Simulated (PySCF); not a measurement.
Gas-phase reaction: 2 O + C₃H₈ → CH₃COOH + CH₄

Energies from PySCF, thermal terms from the rigid-rotor harmonic-oscillator model, ideal gas at 1 bar. 'Table' is the NASA 1993 thermochemical table (part measured, part estimated). † marks an energy on the PBE0/def2-TZVP geometry and frequencies; other levels use their own. CCSD(T) freezes the core. Open shells (unrestricted): O (multiplicity 3, electronic degeneracy 9); the rest are closed-shell singlets. Spin-orbit splitting is ignored; it lowers the true energy and changes the entropy of O. B3LYP is the form with VWN-RPA correlation. CCSD(T) isn't extrapolated to the basis-set limit; its ΔH°(298 K) is -820.0 kJ in def2-SVP and -858.0 kJ in def2-TZVPP. The harmonic model lacks anharmonicity and excited electronic states, which grow with temperature; levels with a mode under 35 cm⁻¹ are left out. Internal rotation in C₃H₈, CH₃COOH is treated as a harmonic vibration of one conformer, which makes the entropy rough.

ΔH° and ΔS° at 298 K: table -901 kJ, -123 J/K; B3LYP/def2-TZVP† -892 kJ, -118 J/K; CCSD(T)/def2-SVP† -820 kJ, -118 J/K; PBE/def2-SVP -980 kJ, -117 J/K; PBE0/def2-SVP† -894 kJ, -118 J/K.

**Question.** With the heat capacities included, give log10 K at 800, 1200, 1400, 2000, 2500 K for each.

**Answer.** 
```json
[
 {"T (K)": "800", "table": "52.1", "B3LYP/def2-TZVP†": "51.9", "CCSD(T)/def2-SVP†": "47.2", "PBE/def2-SVP": "57.7", "PBE0/def2-SVP†": "52.1"},
 {"T (K)": "1200", "table": "32.3", "B3LYP/def2-TZVP†": "32.3", "CCSD(T)/def2-SVP†": "29.2", "PBE/def2-SVP": "36.3", "PBE0/def2-SVP†": "32.4"},
 {"T (K)": "1400", "table": "26.7", "B3LYP/def2-TZVP†": "26.7", "CCSD(T)/def2-SVP†": "24.1", "PBE/def2-SVP": "30.1", "PBE0/def2-SVP†": "26.8"},
 {"T (K)": "2000", "table": "16.5", "B3LYP/def2-TZVP†": "16.6", "CCSD(T)/def2-SVP†": "14.7", "PBE/def2-SVP": "19.0", "PBE0/def2-SVP†": "16.7"},
 {"T (K)": "2500", "table": "11.8", "B3LYP/def2-TZVP†": "11.8", "CCSD(T)/def2-SVP†": "10.3", "PBE/def2-SVP": "13.8", "PBE0/def2-SVP†": "11.9"}
]
```
Ten kJ in ΔG° is worth 0.65 decades in K at 800 K and 0.21 at 2500 K. Holding ΔH° and ΔS° at their 298 K values would give 12.4 (table), 12.5 (B3LYP/def2-TZVP†), 11.0 (CCSD(T)/def2-SVP†) at 2500 K.
